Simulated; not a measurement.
Species: CS₂, net charge 0, triplet state. This is an excited triplet: at this geometry the singlet lies 1.06 eV lower at RI-MP2/CBS(aug-cc-pV(T+d)Z,aug-cc-pV(Q+d)Z)+[CCSD(T)-MP2]/aug-cc-pV(T+d)Z. 
Geometry from a B3LYP-D3(BJ)/def2-TZVP optimisation:
```xyz
3

C     -0.5449    -0.1896    -0.2270
S     -0.4085    -0.1108     1.3903
S      0.6128     0.1819    -1.3052
```
Charge 0, spin multiplicity 3.

Computed values are from the program. Correlated levels leave the core frozen unless marked. Open shells are spin-unrestricted. Spin-orbit coupling is left out. Non-relativistic. CBS marks a two-point X^-3 extrapolation of the correlation energy; Hartree-Fock from the larger set.

```json
{
  "total_energy": "-833.4792 Eh at CCSD(T)/CBS(cc-pV(T+d)Z,cc-pV(Q+d)Z)",
  "dipole_moment": "0.49 D at CCSD(T)/aug-cc-pV(D+d)Z",
  "zero_point_energy": "12.7 kJ/mol at B3LYP-D3(BJ)/def2-TZVP, harmonic",
  "highest_harmonic_wavenumber": "1045 cm⁻¹ at B3LYP-D3(BJ)/def2-TZVP",
  "T1 diagnostic": "0.030 at CCSD/cc-pV(Q+d)Z"
}
```
